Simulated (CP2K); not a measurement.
# UPade/SZV-MOLOPT-SR-GTH (core potential) run of CF3 (trifluoromethyl radical), part 2 of 2

CP2K 2026.2. Earlier steps stand in the parts before.

## (3) The distorted shape

Input file mol.inp:

```
&GLOBAL
   PROJECT mol
   RUN_TYPE ENERGY
   PRINT_LEVEL MEDIUM
&END GLOBAL

&FORCE_EVAL
   METHOD QS
   &DFT
      BASIS_SET_FILE_NAME BASIS_MOLOPT
      POTENTIAL_FILE_NAME GTH_POTENTIALS
      MULTIPLICITY 2
      UNRESTRICTED_KOHN_SHAM T
      &QS
         METHOD GPW
         EPS_DEFAULT 1.0E-10
      &END QS
      &MGRID
         CUTOFF 400
         REL_CUTOFF 50
         NGRIDS 4
      &END MGRID
      &POISSON
         PERIODIC NONE
         POISSON_SOLVER MULTIPOLE
      &END POISSON
      &SCF
         SCF_GUESS ATOMIC
         EPS_SCF 1.0E-06
         MAX_SCF 30
         &OT
            MINIMIZER DIIS
            PRECONDITIONER FULL_ALL
         &END OT
         &OUTER_SCF
            EPS_SCF 1.0E-06
            MAX_SCF 5
         &END OUTER_SCF
      &END SCF
      &XC
         &XC_FUNCTIONAL PADE
         &END XC_FUNCTIONAL
      &END XC
      &PRINT
         &MOMENTS
            PERIODIC F
            REFERENCE COM
            MAX_MOMENT 1
         &END MOMENTS
         &MO_CUBES
            NLUMO 1
            NHOMO -1
            WRITE_CUBE F
         &END MO_CUBES
         &HIRSHFELD OFF
         &END HIRSHFELD
      &END PRINT
   &END DFT
   &SUBSYS
      &CELL
         ABC 9.1 9.1 7.6
         PERIODIC NONE
      &END CELL
      &COORD
         F     -1.405656     0.037557     0.348194
         C     -0.039500    -0.059500    -0.286700
         F      0.658900    -1.044900     0.227300
         F      0.608100     1.079500    -0.205900
      &END COORD
      &TOPOLOGY
         &CENTER_COORDINATES
         &END CENTER_COORDINATES
      &END TOPOLOGY
      &KIND F
         BASIS_SET SZV-MOLOPT-SR-GTH-q7
         POTENTIAL GTH-PADE-q7
      &END KIND
      &KIND C
         BASIS_SET SZV-MOLOPT-SR-GTH-q4
         POTENTIAL GTH-PADE-q4
      &END KIND
   &END SUBSYS
&END FORCE_EVAL
```

Run with:

```sh
$ OMP_NUM_THREADS=1 cp2k.psmp mol.inp > mol.out
```

The log of the run:

```text
CP2K| version string:                                       CP2K version 2026.2
 CP2K| Input file name                                                   mol.inp

 GLOBAL| Basis set file name                                        BASIS_MOLOPT
 GLOBAL| Potential file name                                      GTH_POTENTIALS
 GLOBAL| Coordinate file name                                      __STD_INPUT__
 GLOBAL| Method name                                                        CP2K
 GLOBAL| Project name                                                        mol
 GLOBAL| Run type                                                         ENERGY
 GLOBAL| FFT library                                                       FFTW3
 GLOBAL| Diagonalization library                                       ScaLAPACK
 GLOBAL| Global print level                                               MEDIUM
 GLOBAL| Total number of message passing processes                             1
 GLOBAL| Number of threads for this process                                    1
 GLOBAL| CPU model name                                                  UNKNOWN

 CELL| Volume [angstrom^3]:                                           629.356000
 CELL| Vector a [angstrom]:       9.100     0.000     0.000   |a| =     9.100000
 CELL| Vector b [angstrom]:       0.000     9.100     0.000   |b| =     9.100000
 CELL| Vector c [angstrom]:       0.000     0.000     7.600   |c| =     7.600000
 CELL| Angle (b,c), alpha [degree]:                                    90.000000
 CELL| Angle (a,c), beta  [degree]:                                    90.000000
 CELL| Angle (a,b), gamma [degree]:                                    90.000000
 CELL| Numerically orthorhombic:                                             YES
 CELL| Periodicity                                                          NONE

 GENERATE|  Preliminary Number of Bonds generated:                             0
 GENERATE|  Achieved consistency in connectivity generation.

 PW_GRID| Information for grid number                                          1
 PW_GRID| Cutoff [a.u.]                                                     38.4
 PW_GRID| spherical cutoff:                                                   NO
 PW_GRID|   Bounds   1              0      49                Points:          50
 PW_GRID|   Bounds   2              0      49                Points:          50
 PW_GRID|   Bounds   3              0      49                Points:          50
 PW_GRID| Volume element (a.u.^3)  0.3398E-01     Volume (a.u.^3)      4247.1049
 PW_GRID| Grid span                                                    HALFSPACE

 DFT| Spin unrestricted (spin-polarized) Kohn-Sham calculation               UKS
 DFT| Multiplicity                                                             2
 DFT| Number of spin states                                                    2
 DFT| Charge                                                                   0
 DFT| Self-interaction correction (SIC)                                       NO
 DFT| Cutoffs: density                                              1.000000E-10
 DFT|          gradient                                             1.000000E-10
 DFT|          tau                                                  1.000000E-10
 DFT|          cutoff_smoothing_range                               0.000000E+00
 DFT| XC density smoothing                                                  NONE
 DFT| XC derivatives                                                          PW

 FUNCTIONAL| PADE:

 QS| Method:                                                                 GPW
 QS| Density plane wave grid type                        NON-SPHERICAL FULLSPACE
 QS| Number of grid levels:                                                    4
 QS| Density cutoff [a.u.]:                                                200.0
 QS| Multi grid cutoff [a.u.]: 1) grid level                               200.0
 QS|                           2) grid level                                66.7
 QS|                           3) grid level                                22.2
 QS|                           4) grid level                                 7.4
 QS| Grid level progression factor:                                          3.0
 QS| Relative density cutoff [a.u.]:                                        25.0
 QS| Interaction thresholds: eps_pgf_orb:                                1.0E-05
 QS|                         eps_filter_matrix:                          0.0E+00
 QS|                         eps_core_charge:                            1.0E-12
 QS|                         eps_rho_gspace:                             1.0E-10
 QS|                         eps_rho_rspace:                             1.0E-10
 QS|                         eps_gvg_rspace:                             1.0E-05
 QS|                         eps_ppl:                                    1.0E-02
 QS|                         eps_ppnl:                                   1.0E-07

 ATOMIC KIND INFORMATION

  1. Atomic kind: F                                     Number of atoms:       3

     Orbital Basis Set                                      SZV-MOLOPT-SR-GTH-q7

       Number of orbital shell sets:                                           1
       Number of orbital shells:                                               2
       Number of primitive Cartesian functions:                                5
[... 135 lines left out ...]
  Step     Update method      Time    Convergence         Total energy    Change
[... 1 line left out ...]
  Decoupling Energy:                                               0.0000720428
[... 1 line left out ...]
  Decoupling Energy:                                               0.0018240828
[... 1 line left out ...]
  Decoupling Energy:                                               0.0002481061
[... 1 line left out ...]
  Decoupling Energy:                                               0.0001003563
[... 1 line left out ...]
  Decoupling Energy:                                               0.0002090806
[... 1 line left out ...]
  Decoupling Energy:                                               0.0001060320
[... 1 line left out ...]
  Decoupling Energy:                                               0.0001060053
[... 1 line left out ...]
  Decoupling Energy:                                               0.0001502249
[... 1 line left out ...]
  Decoupling Energy:                                               0.0001248662
[... 1 line left out ...]
  Decoupling Energy:                                               0.0001273061
[... 1 line left out ...]
  Decoupling Energy:                                               0.0001381200
[... 1 line left out ...]
  Decoupling Energy:                                               0.0001285424
[... 1 line left out ...]
  Decoupling Energy:                                               0.0001359130
[... 1 line left out ...]
  Decoupling Energy:                                               0.0001313045
[... 1 line left out ...]
  Decoupling Energy:                                               0.0001304324
[... 1 line left out ...]
  Decoupling Energy:                                               0.0001296865
[... 1 line left out ...]
  Decoupling Energy:                                               0.0001299835
[... 1 line left out ...]
  Decoupling Energy:                                               0.0001299668
[... 1 line left out ...]
  Decoupling Energy:                                               0.0001300342
[... 1 line left out ...]
  Decoupling Energy:                                               0.0001300123
[... 1 line left out ...]
  Decoupling Energy:                                               0.0001300450
    21 OT DIIS     0.15E+00    0.5     0.00000733       -78.0267447378 -9.83E-09
  Decoupling Energy:                                               0.0001300189
    22 OT DIIS     0.15E+00    0.5     0.00000349       -78.0267447412 -3.37E-09
  Decoupling Energy:                                               0.0001300256
    23 OT DIIS     0.15E+00    0.5     0.00000184       -78.0267447420 -8.26E-10
  Decoupling Energy:                                               0.0001300236
    24 OT DIIS     0.15E+00    0.5     0.00000115       -78.0267447423 -2.91E-10
  Decoupling Energy:                                               0.0001300249
    25 OT DIIS     0.15E+00    0.5     0.00000071       -78.0267447425 -1.29E-10

  *** SCF run converged in    25 steps ***

  Electronic density on regular grids:        -24.9999999566        0.0000000434
  Core density on regular grids:               24.9999999994       -0.0000000006
  Total charge density on r-space grids:        0.0000000428
  Total charge density g-space grids:           0.0000000428

  Overlap energy of the core charge distribution:               0.00000003790821
  Self energy of the core charge distribution:               -202.70218718458244
  Core Hamiltonian energy:                                     57.65890982030380
  Hartree energy:                                              82.25499822129949
  Exchange-correlation energy:                                -15.23846563738205

  Total energy:                                               -78.02674474245302

  outer SCF iter =    1 RMS gradient =   0.71E-06 energy =        -78.0267447425
  outer SCF loop converged in   1 iterations or   25 steps

  Integrated spin density:                                          0.9999999973
  Integrated absolute spin density:                                 1.0214318215
  Ideal and single determinant S**2 :                    0.750000       0.751104

 !-----------------------------------------------------------------------------!
                     Mulliken Population Analysis

 #  Atom  Element  Kind  Atomic population (alpha,beta) Net charge  Spin moment
       1     F        1         3.669354     3.594940    -0.264294     0.074414
       2     C        2         2.031108     1.251345     0.717547     0.779764
       3     F        1         3.649742     3.576799    -0.226540     0.072943
       4     F        1         3.649796     3.576917    -0.226712     0.072879
 # Total charge and spin       13.000000    12.000000    -0.000000     1.000000

 !-----------------------------------------------------------------------------!

 ELECTRIC/MAGNETIC MOMENTS
  Reference Point [Bohr]              9.21870530      8.58353253      7.22084564
  Charges
    Electronic=    -25.00000000    Core=    25.00000000    Total=    -0.00000000
  Dipoles are based on the traditional operator.
  Dipole moment [Debye]
    X=  0.5228760E+00 Y= -0.1271286E+00 Z= -0.6770936E+00  Total=      0.8648796

  Eigenvalues of the occupied subspace spin            1
 ---------------------------------------------
      -1.28761236     -1.21309720     -1.10488805     -0.66324998
      -0.57524119     -0.55679842     -0.54286101     -0.45200970
      -0.44147810     -0.43151536     -0.38037353     -0.36647245
      -0.24387612
 Fermi Energy [eV] :   -6.636207

  Eigenvalues of the occupied subspace spin            2
 ---------------------------------------------
      -1.27771432     -1.20485778     -1.09725534     -0.64851485
      -0.56418766     -0.54548568     -0.51466785     -0.44279358
      -0.43406859     -0.42603846     -0.37040001     -0.36269929
 Fermi Energy [eV] :   -9.869550

  Using OT eigensolver for additional unoccupied orbitals spin            1
  Lowest Eigenvalues of the unoccupied subspace spin            1
 -----------------------------------------------------
 OT| Eigensolver reached convergence in 49 iterations
      -0.02967146

  Using OT eigensolver for additional unoccupied orbitals spin            2
  Lowest Eigenvalues of the unoccupied subspace spin            2
 -----------------------------------------------------
 OT| Eigensolver reached convergence in 15 iterations
      -0.16782362

 HOMO - LUMO gap [eV] :    5.828805
 HOMO - LUMO gap [eV] :    5.302837

 ENERGY| Total FORCE_EVAL ( QS ) energy [hartree]            -78.026744742453019

 MEMORY| Estimated peak process memory [MiB]                                 628

 -------------------------------------------------------------------------------
 ----                             MULTIGRID INFO                            ----
 -------------------------------------------------------------------------------
 count for grid        1:           1102          cutoff [a.u.]          200.00
 count for grid        2:            524          cutoff [a.u.]           66.67
 count for grid        3:            246          cutoff [a.u.]           22.22
 count for grid        4:             33          cutoff [a.u.]            7.41
 total gridlevel count  :           1905

 -------------------------------------------------------------------------------
 -                                                                             -
 -                                T I M I N G                                  -
 -                                                                             -
 -------------------------------------------------------------------------------
 SUBROUTINE                       CALLS  ASD         SELF TIME        TOTAL TIME
                                MAXIMUM       AVERAGE  MAXIMUM  AVERAGE  MAXIMUM
 CP2K                                 1  1.0    0.057    0.057   13.282   13.282
 qs_energies                          1  2.0    0.000    0.000   12.957   12.957
 scf_env_do_scf                       1  3.0    0.000    0.000   12.380   12.380
 scf_env_do_scf_inner_loop           25  4.0    0.002    0.002   12.001   12.001
 qs_ks_update_qs_env                 26  5.0    0.000    0.000    7.664    7.664
 rebuild_ks_matrix                   25  6.0    0.000    0.000    7.662    7.662
 qs_ks_build_kohn_sham_matrix        25  7.0    0.003    0.003    7.662    7.662
 fft_wrap_pw1pw2                    486  9.3    0.005    0.005    6.992    6.992
 fft_wrap_pw1pw2_200                180 10.0    0.056    0.056    6.484    6.484
 qs_rho_update_rho_low               26  5.0    0.000    0.000    4.581    4.581
 calculate_rho_elec                  52  6.0    0.223    0.223    4.581    4.581
 fft3d_s                            487 11.3    4.244    4.244    4.253    4.253
 density_rs2pw                       52  7.0    0.002    0.002    4.104    4.104
 qs_vxc_create                       25  8.0    0.000    0.000    3.291    3.291
 xc_vxc_pw_create                    25  9.0    0.108    0.108    3.290    3.290
 -------------------------------------------------------------------------------

 -------------------------------------------------------------------------------
```

Run time: 14 s. Hardware: 1 thread of Arm Neoverse V1, shared host; peak memory 0.61 GiB.

## (4) Results

What follows sums up all 2 parts.

Level: UPade/SZV-MOLOPT-SR-GTH (core potential).

```
                                                         quantity         value
                                        first shape: total energy  -78.00926 Eh
                                       first shape: dipole moment        0.56 D
                  first shape: HOMO energy (highest over α and β)      -6.18 eV
                   first shape: LUMO energy (lowest over α and β)      -4.13 eV
                                                first shape: ⟨S²⟩         0.751
                                    distorted shape: total energy  -78.02674 Eh
                                   distorted shape: dipole moment        0.86 D
              distorted shape: HOMO energy (highest over α and β)      -6.64 eV
               distorted shape: LUMO energy (lowest over α and β)      -4.57 eV
                                            distorted shape: ⟨S²⟩         0.751
energy change with the F1–C2 bond stretched from 1.313 to 1.510 Å     -0.476 eV
```

In words: With the F1–C2 bond stretched from 1.313 to 1.510 Å the energy falls by 0.48 eV (11.0 kcal/mol). The first shape isn't relaxed at this level, so the change isn't measured from a minimum. The minimal basis adds a large error of its own.
